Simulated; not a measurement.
Lattice constants (Å) in related cells

A. AgI (wurtzite, P6₃mc)
B. AgI (P6₃/mmc, a hypothetical cell with flat Ag–I layers stacked Ag over I, relaxed with this symmetry held)

Plane-wave PAW calculations with the program, its default PAW set. Each column's cells are at rest at that level. Cells are local rest points, mostly with their start's symmetry. Distinct lengths of the conventional cell; for sheets those of the run's cell.

| cell | PBE |
|---|---|
| A | 4.691, 7.648 |
| B | 4.890, 6.905 |

With PBE the first length of B exceeds that of A by 0.199 Å.
